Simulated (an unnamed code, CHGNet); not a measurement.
How the volume per atom of 1T (CdI2-type) ZrS2 moves with the method

No measured value is used here.

```json
[
 {"level (code)": "CHGNet 0.3.0", "value (Å³/atom)": "26.37"},
 {"level (code)": "LDA (unnamed code)", "value (Å³/atom)": "?"},
 {"level (code)": "PBE (unnamed code)", "value (Å³/atom)": "26.54"},
 {"level (code)": "PBE-D3(BJ) (unnamed code)", "value (Å³/atom)": "21.81"},
 {"level (code)": "r²SCAN (unnamed code)", "value (Å³/atom)": "23.99"},
 {"level (code)": "r²SCAN-D4 (unnamed code)", "value (Å³/atom)": "?"},
 {"level (code)": "r²SCAN+rVV10 (unnamed code)", "value (Å³/atom)": "22.84"},
 {"level (code)": "HSE06-D3(BJ) (unnamed code)", "value (Å³/atom)": "21.37"}
]
```

Complete the blanks.


- LDA (unnamed code), value (Å³/atom): 21.09
- r²SCAN-D4 (unnamed code), value (Å³/atom): 23.20

CHGNet 0.3.0: the cell is close to that of PBE without a dispersion term (c is 6.77 Å against 6.74 Å), in line with its training on PBE and PBE+U data. LDA: LDA has no dispersion term either, though it tends to give short spacings of layers, chains or molecules. PBE, r²SCAN: for a layered or molecular solid the relaxed cell lies over 5 % above the published volume, where the minimum can be shallow. PBE, r²SCAN: the cell comes from a level without a dispersion term, which matters for the spacing of layers, chains or molecules. Cutoffs and k meshes differ between the levels. The unnamed code's density-functional and Hartree–Fock values are scalar-relativistic unless marked +SOC, with PAW data made under PBE.

Machine-learned potentials (CHGNet 0.3.0) are trained on DFT data: a solid inside that data is no test of them.
